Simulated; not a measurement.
We consider rock-salt YN, described by PBE0+SOC (plane waves, PAW).

Run with plane-wave cutoff 460 eV, 8×8×8 k mesh, Fermi–Dirac smearing 0.01 eV, PAW data made under PBE.

The cell has the measured lattice: a = b = c = 4.877 Å, α = β = γ = 90.00°.

**Question.** Predict the band gap, smallest direct gap on the k points sampled and direct gap at Γ.

**Answer.** 
- band gap = 1.70 eV (on the SCF k mesh) (indirect)
- smallest direct gap on the k points sampled = 2.13 eV
- direct gap at Γ = 5.00 eV

Note: cell and atoms aren't relaxed at this level (pressure 0.6 GPa).

Computed values are for the static lattice.

Cost on a shared machine: about 4 core-minutes (a rough figure).
